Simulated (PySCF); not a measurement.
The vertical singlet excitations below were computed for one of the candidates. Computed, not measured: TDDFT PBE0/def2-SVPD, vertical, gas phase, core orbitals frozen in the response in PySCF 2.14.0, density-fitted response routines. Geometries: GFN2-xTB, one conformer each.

```tsv
state	ν̃ (cm⁻¹)	f	main configurations (H = HOMO, L = LUMO)
S1	54180	0.0001	H→L (30%), H→L+3 (24%), H-1→L+1 (18%)
S2	56210	0.0070	H-1→L+1 (22%), H-1→L (19%), H→L+3 (18%)
S3	56380	0.0010	H-1→L+3 (26%), H→L+1 (19%), H-1→L+1 (16%)
S4	60220	0.020	H→L (36%), H→L+3 (32%), H→L+2 (27%)
S5	60480	0.046	H-1→L (48%), H-1→L+2 (25%), H-1→L+3 (18%)
S6	64870	0.014	H→L+1 (46%), H→L+2 (33%), H→L+3 (8%)
```

Question: Which candidate is it? All have the formula C6H10.
A. `CCC1=C(C)C1`
B. `CC(C=C=C)C`
C. `C#CCCCC`

Answer: C. Its S1, at 6.72 eV, is the highest among the candidates; the nearest of the others has S1 at 6.01 eV. S1 is HOMO→LUMO (30%), HOMO→LUMO+3 (24%), HOMO-1→LUMO+1 (18%). Löwdin shares by element: HOMO carbon 85% or more, hydrogen 4% or more; LUMO carbon 44% or more (atoms not listed hold the other 56%). At the same level the other candidates give, for their lowest levels:
- `CCC1=C(C)C1`: 6.01 eV (f 0.001); 6.54 eV (f 0.206); 6.75 eV (f 0.004); 6.76 eV (f 0.001); 6.88 eV (f 0.013); T1 4.25 eV; HOMO -6.45, LUMO 0.68 eV
- `C=C=CC(C)C`: 5.79 eV (f 0.000); 6.35 eV (f 0.000); 6.95 eV (f 0.017); 7.11 eV (f 0.007); 7.30 eV (f 0.112); T1 4.61 eV; HOMO -7.24, LUMO 0.37 eV

The values belong to the conformer `[CH:1]#[C:2][CH2:3][CH2:4][CH2:5][CH3:6]`: C2–C3–C4–C5 -66°, C3–C4–C5–C6 178°.
Triplets come from the Tamm–Dancoff approximation.

Run times: 3 timed runs behind this (TDDFT PBE0/def2-SVPD; inputs of 16 atoms) took 48 to 63 s of wall time each, on one thread of Arm Neoverse N1 (where recorded). Some hosts were shared, so the times are rough.
